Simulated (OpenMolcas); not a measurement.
# NH+ (SMILES [NH+]): a chain of runs

We compute a series of 9 runs (ROHF/6-31G**, CASSCF(5,5)/6-31G**, CASPT2(5,5)/6-31G**, CASPT2[IPEA 0](5,5)/6-31G**, SC-NEVPT2(5,5)/6-31G**, PC-NEVPT2(5,5)/6-31G**, MC-PDFT[tPBE](5,5)/6-31G**, MRCI(5,5)/6-31G**, and more) of NH+. 

Program for the calculation: OpenMolcas 26.06.

## Step 1: The molecule

NH+ has 2 atoms, charge +1, and is taken as a doublet. As SMILES, `[NH+]`. The N1–H2 distance was set to 1.912 Å, away from the relaxed value.

## Step 2: A single-point energy at ROHF/6-31G(d,p) (spherical functions) (run 1)

File step1.inp:

```
&gateway
 baslib=$CurrDir
 coord
 2
 angstrom
 N        0.000000       0.000000      -0.819450
 H        0.000000       0.000000       1.092650
 basis=6-31Gss
 group=NoSym

&seward

&scf
 uhf
 charge=1
 spin=2
 prorbitals=1 1

&rasscf
 fileorb=$Project.UnaOrb
 spin=2
 nactel=1 0 0
 inactive=3
 ras2=1
 outorbitals=Canonical
 orblisting=Nothing
```

The basis set 6-31G** is read from a file made from the Basis Set Exchange's data (not shown).

Launch:

```sh
$ export MOLCAS_MEM=1860
$ pymolcas step1.inp > step1.log
```

The log of the run, shortened:

```text
--- Start Module: gateway ---
[...]
--- Stop Module: gateway /rc=_RC_ALL_IS_WELL_ ---
[...]
      Basis functions           19
[...]
--- Start Module: scf ---
[...]
       Convergence after  21 Iterations
[...]
::    Total SCF energy                                -54.3893814537
[...]
      Total spin, S                                     0.7871510462
[...]
--- Stop Module: scf /rc=_RC_ALL_IS_WELL_ ---
--- Start Module: rasscf ---
[...]
      Number of active orbitals                  1
[...]
      Spin quantum number                      0.5
[...]
      Active orbitals                            1
[...]
      Number of CSFs                             1
[...]
      Number of root(s) required                 1
[...]
      Convergence after 10 iterations
[...]
      printout of CI-coefficients larger than  0.05 for root  1
      energy=     -54.354969
      conf/sym  1     Coeff  Weight
             1  u   1.00000 1.00000
      Natural orbitals and occupation numbers for root  1
      sym 1:   1.000000
      ************************************************************************************************************************
      *                                                    Final results                                                     *
[...]
::    RASSCF root number  1 Total energy:    -54.35496895
[...]
      Total electronic charge=    7.000000
      Total            charge=    1.000000
[...]
      Dipole Moment (debye):
      Origin of the operator (angstrom)=    0.0000    0.0000   -0.6911
                   X=  1.0258E-13               Y=  5.5528E-13               Z=  4.8277E+00           Total=  4.8277E+00
      Center of Charge (angstrom)
[...]
--- Stop Module: rasscf /rc=_RC_ALL_IS_WELL_ ---
[...]
```

Run time: 2.5 s. Hardware: 1 thread of Arm Neoverse V1, shared host; peak memory 0.37 GiB.

## Step 3: The energy at CASSCF(5,5)/6-31G(d,p) (spherical functions) (run 2)

File step2.input:

```
&GATEWAY
BasLib=$CurrDir
Coord
2
angstrom
N        0.000000       0.000000      -0.819450
H        0.000000       0.000000       1.092650
Basis=6-31Gss
Group=NoSym
&SEWARD
&RASSCF
FileOrb=$CurrDir/step1.RasOrb
Spin=2
Nactel=5 0 0
Inactive=1
Ras2=5
OrbListing=Nothing
OrbAppear=Compact
```

The basis set 6-31G** is read from a file made from the Basis Set Exchange's data (not shown).

Launch:

```sh
$ export MOLCAS_MEM=1860
$ pymolcas step2.input > step2.log
```

The log of the run, shortened:

```text
--- Start Module: gateway ---
[...]
--- Stop Module: gateway /rc=_RC_ALL_IS_WELL_ ---
--- Start Module: seward ---
[...]
      Basis functions           19
--- Stop Module: seward /rc=_RC_ALL_IS_WELL_ ---
--- Start Module: rasscf ---
[...]
      Number of active orbitals                  5
[...]
      Spin quantum number                      0.5
[...]
      Active orbitals                            5
[...]
      Number of CSFs                            75
[...]
      Number of root(s) required                 1
[...]
      Convergence after 10 iterations
[...]
      printout of CI-coefficients larger than  0.05 for root  1
      energy=     -54.433914
      conf/sym  11111     Coeff  Weight
             1  22u00  -0.92603 0.85752
             6  2udu0  -0.15417 0.02377
            16  2uud0  -0.08748 0.00765
            30  20u20  -0.29328 0.08601
            37  udu02  -0.06398 0.00409
            41  02u02  -0.12004 0.01441
      Natural orbitals and occupation numbers for root  1
      sym 1:   1.960225   1.782235   1.000000   0.210294   0.047246
      ************************************************************************************************************************
      *                                                    Final results                                                     *
[...]
::    RASSCF root number  1 Total energy:    -54.43391396
[...]
      Total electronic charge=    7.000000
      Total            charge=    1.000000
[...]
      Dipole Moment (debye):
      Origin of the operator (angstrom)=    0.0000    0.0000   -0.6911
                   X=  4.7317E-14               Y=  3.3621E-13               Z=  2.3386E+00           Total=  2.3386E+00
      Center of Charge (angstrom)
[...]
--- Stop Module: rasscf /rc=_RC_ALL_IS_WELL_ ---
[...]
```

It took 1.8 s on 1 thread of Arm Neoverse V1, shared host; peak memory 0.37 GiB.

## Step 4: A single-point energy at CASPT2(5,5)/6-31G(d,p) (spherical functions) (run 3)

File step3.input:

```
* HN CASPT2
&GATEWAY
BASLIB=$CurrDir
COORD
2
angstrom
N        0.000000       0.000000      -0.819450
H        0.000000       0.000000       1.092650
BASIS=6-31Gss
GROUP=NoSym
&SEWARD
&RASSCF
FILEORB=$CurrDir/step2.RasOrb
SPIN=2
NACTEL=5 0 0
INACTIVE=1
RAS2=5
ORBLISTING=Nothing
ORBAPPEAR=Compact
&CASPT2
IPEA=0.25
IMAGINARY=0.1
FROZEN=1
```

The basis set 6-31G** is read from a file made from the Basis Set Exchange's data (not shown).

Launch:

```sh
$ export MOLCAS_MEM=1860
$ pymolcas step3.input > step3.log
```

The log of the run, shortened:

```text
--- Start Module: gateway ---
[...]
--- Stop Module: gateway /rc=_RC_ALL_IS_WELL_ ---
[...]
      Basis functions           19
[...]
--- Start Module: rasscf ---
[...]
      Number of active orbitals                  5
[...]
      Spin quantum number                      0.5
[...]
      Active orbitals                            5
[...]
      Number of CSFs                            75
[...]
      Number of root(s) required                 1
[...]
      Convergence after  4 iterations
[...]
      printout of CI-coefficients larger than  0.05 for root  1
      energy=     -54.433914
      conf/sym  11111     Coeff  Weight
             1  22u00  -0.92603 0.85752
             6  2udu0  -0.15417 0.02377
            16  2uud0  -0.08748 0.00765
            30  20u20  -0.29328 0.08601
            37  udu02  -0.06398 0.00409
            41  02u02  -0.12004 0.01441
      Natural orbitals and occupation numbers for root  1
      sym 1:   1.960225   1.782236   1.000000   0.210293   0.047246
      ************************************************************************************************************************
      *                                                    Final results                                                     *
[...]
::    RASSCF root number  1 Total energy:    -54.43391396
[...]
      Total electronic charge=    7.000000
      Total            charge=    1.000000
[...]
      Dipole Moment (debye):
      Origin of the operator (angstrom)=    0.0000    0.0000   -0.6911
                   X=  6.7984E-14               Y=  3.6920E-13               Z=  2.3386E+00           Total=  2.3386E+00
      Center of Charge (angstrom)
[...]
--- Stop Module: rasscf /rc=_RC_ALL_IS_WELL_ ---
--- Start Module: caspt2 ---
[...]
 ###    WARNING: User changed nr of frozen orbitals.                         ###
 ###############################################################################
[...]
      E2 (Variational):          -0.0566992516
      Total energy:             -54.4906132117
[...]
      Reference weight:           0.98269
[...]
::    CASPT2 Root  1     Total energy:    -54.49061321
[...]
--- Stop Module: caspt2 /rc=_RC_ALL_IS_WELL_ ---
[...]
```

Wall time 1.7 s (1 thread of Arm Neoverse V1, shared host); peak memory 0.37 GiB.

Runs 4 to 8 aren't shown in full; the table further down has their settings and results.

## Step 5: The energy at MRACPF(5,5)/6-31G(d,p) (spherical functions) (run 9)

File step9.input:

```
&gateway
  baslib = $CurrDir
  coord
  2
  angstrom
  N        0.000000       0.000000      -0.819450
  H        0.000000       0.000000       1.092650
  basis = 6-31Gss
  group = NoSym

&seward

&rasscf
  fileorb = $CurrDir/step2.RasOrb
  spin = 2
  nactel = 5 0 0
  inactive = 1
  ras2 = 5
  orblisting = Nothing
  orbappear = Compact

&motra
  lumorb
  frozen = 1

&guga
  electrons = 5
  spin = 2
  inactive = 0
  active = 5
  ciall = 1

&mrci
  acpf
```

The basis set 6-31G** is read from a file made from the Basis Set Exchange's data (not shown).

Launch:

```sh
$ export MOLCAS_MEM=1860
$ pymolcas step9.input > step9.log
```

The log of the run, shortened:

```text
--- Start Module: gateway ---
[...]
--- Stop Module: gateway /rc=_RC_ALL_IS_WELL_ ---
[...]
      Basis functions           19
[...]
      Number of active orbitals                  5
[...]
      Spin quantum number                      0.5
[...]
      Active orbitals                            5
[...]
      Number of CSFs                            75
[...]
      Number of root(s) required                 1
[...]
      Convergence after  4 iterations
[...]
      printout of CI-coefficients larger than  0.05 for root  1
      energy=     -54.433914
      conf/sym  11111     Coeff  Weight
             1  22u00  -0.92603 0.85752
             6  2udu0  -0.15417 0.02377
            16  2uud0  -0.08748 0.00765
            30  20u20  -0.29328 0.08601
            37  udu02  -0.06398 0.00409
            41  02u02  -0.12004 0.01441
      Natural orbitals and occupation numbers for root  1
      sym 1:   1.960225   1.782236   1.000000   0.210293   0.047246
      ************************************************************************************************************************
      *                                                    Final results                                                     *
[...]
::    RASSCF root number  1 Total energy:    -54.43391396
[...]
      Dipole Moment (debye):
      Origin of the operator (angstrom)=    0.0000    0.0000   -0.6911
                   X=  6.7984E-14               Y=  3.6920E-13               Z=  2.3386E+00           Total=  2.3386E+00
      Center of Charge (angstrom)
[...]
      *** WARNING: Default frozen orbitals is overwritten by user input.
      *** Default values:   1
[...]
--- Start Module: guga ---
[...]
--- Stop Module: guga /rc=_RC_ALL_IS_WELL_ ---
--- Start Module: mrci ---
[...]
       USE THE DEFAULT ACPF G-VALUE GFAC=  0.40000000000000002
[...]
    MR ACPF CALCULATION.
[...]
            REFERENCE CI ENERGY:   -54.43391396
[...]
        ACPF CORRELATION ENERGY:    -0.06958310
                    ACPF ENERGY:   -54.50349706
[...]
      Total electronic charge=    7.000000
      Total            charge=    1.000000
[...]
  ACPF State   1     Total energy:    -54.50349706
[...]
--- Stop Module: mrci /rc=_RC_ALL_IS_WELL_ ---
[...]
```

Wall time 1.9 s (1 thread of Arm Neoverse V1, shared host); peak memory 0.37 GiB.

## Step 6: Overview of the runs

| run | level | active rule | inactive | energy (Eh) | wall time |
| --- | --- | --- | --- | --- | --- |
| 1 | ROHF/6-31G** (spherical functions) | – | – | -54.354969 | 2.5 s |
| 2 | CASSCF(5,5)/6-31G** (spherical functions) | full valence | 1 | -54.433914 | 1.8 s |
| 3 | CASPT2(5,5)/6-31G** (spherical functions) | full valence | 1 | -54.490613 | 1.7 s |
| 4 | CASPT2[IPEA 0](5,5)/6-31G** (spherical functions) | full valence | 1 | -54.493914 | 1.8 s |
| 5 | SC-NEVPT2(5,5)/6-31G** (spherical functions) | full valence | 1 | -54.488220 | 1.8 s |
| 6 | PC-NEVPT2(5,5)/6-31G** (spherical functions) | full valence | 1 | -54.489095 | 1.8 s |
| 7 | MC-PDFT[tPBE](5,5)/6-31G** (spherical functions) | full valence | 1 | -54.551933 | 1.9 s |
| 8 | MRCI(5,5)/6-31G** (spherical functions) | full valence | 1 | -54.502401 | 1.9 s |
| 9 | MRACPF(5,5)/6-31G** (spherical functions) | full valence | 1 | -54.503497 | 1.9 s |

## Step 7: Summary of results

| quantity | value |
| --- | --- |
| run 9, MRACPF(5,5)/6-31G**: total energy | -54.50350 Eh |

In words: Below the ROHF energy at the same shape and in the same basis (6-31G**): CASSCF(5,5) -78.9 mEh; CASPT2(5,5) -135.6 mEh; CASPT2[IPEA 0](5,5) -138.9 mEh; SC-NEVPT2(5,5) -133.3 mEh; PC-NEVPT2(5,5) -134.1 mEh; MRCI(5,5) -147.4 mEh. Active-space methods hold only the correlation inside their space unless a perturbation or CI step follows. All runs together took 17 s, the longest 2.5 s.
